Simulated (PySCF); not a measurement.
**HF/STO-3G run of Cl2 (chlorine)**

Aim: the energy change on altering one bond length of Cl2 (chlorine) at HF/STO-3G, from 2 runs. 

The results are computed with PySCF 2.14.0.

2 further runs of the same task are left out: 2 set aside as unsound or not needed. Runs told in other sessions of the task aren't counted.

### 1 The system as given

The species is Cl2 (2 atoms), meant as a singlet with charge 0. SMILES: `ClCl`. Geometry: relaxed at GFN2-xTB.

Bond lengths: Cl1–Cl2 2.016 Å.

### 2 The energy at HF/STO-3G

File job.py:

```python
from pyscf import gto, scf

mol = gto.Mole()
mol.atom = '''
Cl   0.859850  -0.286310   0.440860
Cl  -0.859850   0.286310  -0.440860
'''
mol.spin = 0
mol.max_memory = 1860
mol.basis = 'sto-3g'
mol.verbose = 3
mol.build()

myscf = scf.RHF(mol)
myscf.conv_tol = 1e-10
myscf.kernel()
if not myscf.converged:
    myscf = myscf.newton().run(myscf.mo_coeff, myscf.mo_occ)

energy = myscf.e_tot
print('Final energy', energy)
```

Run with:

```
$ OMP_NUM_THREADS=1 python job.py
```

The program printed:

```text
converged SCF energy = -909.113822534215
Final energy -909.1138225342149
```

Wall time 0.71 s (1 thread of Intel Xeon Platinum 8259CL at 2.50GHz (Skylake/Cascade Lake), shared host); peak memory 0.1 GiB.

### 3 The distorted shape at the same level

File input.py:

```python
from pyscf import gto

mol = gto.M(
    atom='''
Cl       1.117844      -0.372216       0.573138
Cl      -0.859850       0.286310      -0.440860
''',
    max_memory=1860,
    charge=0,
    verbose=3,
    basis='sto-3g',
)

myscf = mol.RHF()
myscf.conv_tol = 1e-10
myscf.kernel()
if not myscf.converged:
    myscf = myscf.newton().run(myscf.mo_coeff, myscf.mo_occ)

etot = myscf.e_tot
print(f'total energy: {etot:.8f} hartree')
```

Run with:

```
$ OMP_NUM_THREADS=1 python input.py
```

The program printed:

```text
converged SCF energy = -909.089072243906
total energy: -909.08907224 hartree
```

Wall time 0.83 s (1 thread of Intel Xeon Platinum 8259CL at 2.50GHz (Skylake/Cascade Lake), shared host); peak memory 0.12 GiB.

### 4 What came out

Level: HF/STO-3G.

| quantity | value |
| --- | --- |
| first shape: total energy | -909.11382 Eh |
| first shape: dipole moment | 0.00 D |
| first shape: HOMO energy | -11.12 eV |
| first shape: LUMO energy | 3.31 eV |
| first shape: HOMO–LUMO gap | 14.43 eV |
| distorted shape: total energy | -909.08907 Eh |
| distorted shape: dipole moment | 0.00 D |
| distorted shape: HOMO energy | -11.53 eV |
| distorted shape: LUMO energy | 0.51 eV |
| distorted shape: HOMO–LUMO gap | 12.04 eV |
| energy change with the Cl1–Cl2 bond stretched from 2.016 to 2.318 Å | 0.673 eV |

With the Cl1–Cl2 bond stretched from 2.016 to 2.318 Å the energy rises by 0.67 eV (65.0 kJ/mol). The first shape isn't relaxed at this level, so the change isn't measured from a minimum. The minimal basis adds a large error of its own.
